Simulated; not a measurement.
Si (Cmcm, No. 63, 12 atoms in the cell; start mp-1095269; another form than the element's usual one): properties by level of theory

```csv
level (code),equilibrium volume per atom (Å³/atom),cohesive energy (eV/atom)
LDA,21.17,5.20
PBE,22.00,4.47
PBEsol,21.56,4.85
PBE-D3(BJ),21.44,4.75
r²SCAN+rVV10,21.58,4.70
```

Caveats: the relaxation could not lower the start's symmetry, so the cell can be a saddle point above a distorted one (LDA, PBE, PBEsol, PBE-D3(BJ), r²SCAN+rVV10). The program's density-functional and Hartree–Fock values are scalar-relativistic unless marked +SOC, with PAW data made under PBE.

Free atoms are spin-polarised, in the lowest state found; at levels without +SOC their spin–orbit coupling is left out.

Computed values are for the static lattice.

A start named mp-… is a Materials Project structure, which need not be a measured phase.

The program is a first-principles code.
